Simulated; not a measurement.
**Molecular dynamics of CH₆BCl**

The input (input.yaml):

```yaml
crystal:
  periodic: [false, false, false]
  atoms:
    - { symbol: B, position_ang: [-0.057337, -0.099411, 0.112561] }
    - { symbol: H, position_ang: [-0.201381, 0.104688, 1.368975] }
    - { symbol: H, position_ang: [1.033965, 0.279814, -0.252892] }
    - { symbol: C, position_ang: [-1.381956, -0.012703, -0.727294] }
    - { symbol: H, position_ang: [-2.249095, -0.530861, -0.273039] }
    - { symbol: H, position_ang: [-1.651385, 1.064031, -0.820056] }
    - { symbol: H, position_ang: [-1.241999, -0.392667, -1.759547] }
    - { symbol: Cl, position_ang: [0.363046, -2.267662, 0.559802] }
    - { symbol: H, position_ang: [0.040442, -1.068931, 1.320492] }
basis:
  gaussian: { orbitals: def2-SVP }
hamiltonian:
  xc: pbe
md:
  timestep: 0.5
  n_steps: 200
  ensemble: nve
  temperature: 100.0
  initial_velocities: maxwell_boltzmann
  seed: 5106
```

Launched with:

```bash
$ dft run input.yaml --threads 1 --pin off --max-ram 2048MiB --backend cpu --events-out ev --progress --plain --runs-dir out
```

It starts at the highest image of a converged band, a first-order saddle point between two minima.

Output, in part (one step line in 7, the closing report, with atoms numbered from 0):

```
md step     0: t =     0.00 fs  T =   100.0 K  F+E_penalty+E_count = -14319.67209531 eV  E_kin = 0.090482 eV  conserved = -14319.58161331 eV  (26 SCF iters)
md step     7: t =     3.50 fs  T =    58.3 K  F+E_penalty+E_count = -14319.63408229 eV  E_kin = 0.052786 eV  conserved = -14319.58129580 eV  (29 SCF iters)
md step    14: t =     7.00 fs  T =    39.8 K  F+E_penalty+E_count = -14319.61739879 eV  E_kin = 0.036009 eV  conserved = -14319.58138954 eV  (29 SCF iters)
md step    21: t =    10.50 fs  T =    47.9 K  F+E_penalty+E_count = -14319.62482521 eV  E_kin = 0.043332 eV  conserved = -14319.58149311 eV  (30 SCF iters)
md step    28: t =    14.00 fs  T =    44.1 K  F+E_penalty+E_count = -14319.62122121 eV  E_kin = 0.039900 eV  conserved = -14319.58132145 eV  (29 SCF iters)
md step    35: t =    17.50 fs  T =    46.5 K  F+E_penalty+E_count = -14319.62355998 eV  E_kin = 0.042116 eV  conserved = -14319.58144426 eV  (30 SCF iters)
md step    42: t =    21.00 fs  T =    56.0 K  F+E_penalty+E_count = -14319.63207644 eV  E_kin = 0.050644 eV  conserved = -14319.58143249 eV  (30 SCF iters)
md step    49: t =    24.50 fs  T =    67.8 K  F+E_penalty+E_count = -14319.64270056 eV  E_kin = 0.061380 eV  conserved = -14319.58132059 eV  (30 SCF iters)
md step    56: t =    28.00 fs  T =    84.8 K  F+E_penalty+E_count = -14319.65826025 eV  E_kin = 0.076705 eV  conserved = -14319.58155570 eV  (27 SCF iters)
md step    63: t =    31.50 fs  T =    53.0 K  F+E_penalty+E_count = -14319.62927696 eV  E_kin = 0.047938 eV  conserved = -14319.58133872 eV  (29 SCF iters)
md step    70: t =    35.00 fs  T =    44.5 K  F+E_penalty+E_count = -14319.62159994 eV  E_kin = 0.040275 eV  conserved = -14319.58132524 eV  (30 SCF iters)
md step    77: t =    38.50 fs  T =    69.3 K  F+E_penalty+E_count = -14319.64420440 eV  E_kin = 0.062726 eV  conserved = -14319.58147870 eV  (30 SCF iters)
md step    84: t =    42.00 fs  T =    84.7 K  F+E_penalty+E_count = -14319.65792885 eV  E_kin = 0.076597 eV  conserved = -14319.58133206 eV  (28 SCF iters)
md step    91: t =    45.50 fs  T =   102.9 K  F+E_penalty+E_count = -14319.67455954 eV  E_kin = 0.093137 eV  conserved = -14319.58142239 eV  (29 SCF iters)
md step    98: t =    49.00 fs  T =   108.7 K  F+E_penalty+E_count = -14319.67978181 eV  E_kin = 0.098354 eV  conserved = -14319.58142818 eV  (28 SCF iters)
md step   105: t =    52.50 fs  T =   108.4 K  F+E_penalty+E_count = -14319.67936437 eV  E_kin = 0.098043 eV  conserved = -14319.58132102 eV  (28 SCF iters)
md step   112: t =    56.00 fs  T =   119.5 K  F+E_penalty+E_count = -14319.68957693 eV  E_kin = 0.108115 eV  conserved = -14319.58146213 eV  (29 SCF iters)
md step   119: t =    59.50 fs  T =   111.9 K  F+E_penalty+E_count = -14319.68267366 eV  E_kin = 0.101279 eV  conserved = -14319.58139435 eV  (28 SCF iters)
md step   126: t =    63.00 fs  T =   105.1 K  F+E_penalty+E_count = -14319.67645224 eV  E_kin = 0.095121 eV  conserved = -14319.58133161 eV  (28 SCF iters)
md step   133: t =    66.50 fs  T =   121.4 K  F+E_penalty+E_count = -14319.69122019 eV  E_kin = 0.109801 eV  conserved = -14319.58141875 eV  (27 SCF iters)
md step   140: t =    70.00 fs  T =   145.3 K  F+E_penalty+E_count = -14319.71288602 eV  E_kin = 0.131450 eV  conserved = -14319.58143634 eV  (27 SCF iters)
md step   147: t =    73.50 fs  T =   147.8 K  F+E_penalty+E_count = -14319.71509822 eV  E_kin = 0.133721 eV  conserved = -14319.58137716 eV  (28 SCF iters)
md step   154: t =    77.00 fs  T =   135.8 K  F+E_penalty+E_count = -14319.70436938 eV  E_kin = 0.122899 eV  conserved = -14319.58147068 eV  (27 SCF iters)
md step   161: t =    80.50 fs  T =   115.2 K  F+E_penalty+E_count = -14319.68559260 eV  E_kin = 0.104234 eV  conserved = -14319.58135836 eV  (29 SCF iters)
md step   168: t =    84.00 fs  T =   116.1 K  F+E_penalty+E_count = -14319.68638101 eV  E_kin = 0.105005 eV  conserved = -14319.58137596 eV  (28 SCF iters)
md step   175: t =    87.50 fs  T =   124.4 K  F+E_penalty+E_count = -14319.69401385 eV  E_kin = 0.112527 eV  conserved = -14319.58148646 eV  (28 SCF iters)
md step   182: t =    91.00 fs  T =   118.2 K  F+E_penalty+E_count = -14319.68833614 eV  E_kin = 0.106994 eV  conserved = -14319.58134173 eV  (28 SCF iters)
md step   189: t =    94.50 fs  T =   125.5 K  F+E_penalty+E_count = -14319.69498364 eV  E_kin = 0.113560 eV  conserved = -14319.58142405 eV  (25 SCF iters)
md step   196: t =    98.00 fs  T =   128.4 K  F+E_penalty+E_count = -14319.69761539 eV  E_kin = 0.116157 eV  conserved = -14319.58145813 eV  (27 SCF iters)
md step   200: t =   100.00 fs  T =   125.3 K  F+E_penalty+E_count = -14319.69475903 eV  E_kin = 0.113357 eV  conserved = -14319.58140251 eV  (25 SCF iters)
Total energy: -14319.69479181 eV, -526.2390773613 hartree
Atom 0 at    -0.180159     0.419113     0.028832 Å, force     0.300745    -0.573472    -0.021947 eV/Å
Atom 1 at    -0.224473     0.505955     1.239809 Å, force    -0.143678     0.151873     0.182019 eV/Å
Atom 2 at     0.904761     0.614436    -0.476455 Å, force     0.087442     0.159553    -0.132840 eV/Å
Atom 3 at    -1.451278     0.132251    -0.813792 Å, force    -0.160925    -0.547259    -0.110627 eV/Å
Atom 4 at    -2.230232    -0.461773    -0.290427 Å, force     0.040717     0.096947     0.043930 eV/Å
Atom 5 at    -1.887794     1.135401    -0.954583 Å, force    -0.277095     0.478082    -0.140596 eV/Å
Atom 6 at    -1.308176    -0.302072    -1.829844 Å, force     0.134557     0.186152     0.180042 eV/Å
Atom 7 at     0.428854    -2.478205     0.618043 Å, force     0.038733    -0.041715    -0.174266 eV/Å
Atom 8 at     0.305274    -1.919350     1.775793 Å, force    -0.020496     0.089838     0.174285 eV/Å
Dipole moment:    -0.131787    -0.037920     0.179559 e Å
```

The run went to its last step. The conserved energy stayed within 0.041 meV per atom of its start (net change 0.023 meV per atom), so the integration is sound. A run of 0.1 ps of so small a system gives no equilibrium averages. The orbitals stay closed-shell, which can raise the energy where a bond breaks towards radicals; this wasn't checked here.

Between its relaxed ends the band would form B1–Cl8, H2–H9 and break B1–H2, Cl8–H9. These pairs go: B1–Cl8 2.25 → 3.02 Å, H2–H9 1.20 → 2.54 Å, B1–H2 1.28 → 1.21 Å, Cl8–H9 1.46 → 1.29 Å. In the last frame they stand as before the step (other bonds may differ from the relaxed reactants and products). It ends as CH5B + ClH. Pairs count as bonded within 1.25 times the sum of covalent radii (0.12 Å more for H–H).

Last frame:

```xyz
9
Properties=species:S:1:pos:R:3
B -0.180 0.419 0.029
H -0.225 0.506 1.240
H 0.905 0.614 -0.476
C -1.451 0.132 -0.814
H -2.230 -0.462 -0.290
H -1.888 1.135 -0.955
H -1.308 -0.302 -1.830
Cl 0.429 -2.478 0.618
H 0.305 -1.919 1.776
```

Run time: 5 min on 1 thread of Arm Neoverse V2, with other jobs on the host, peak memory 0.13 GiB.
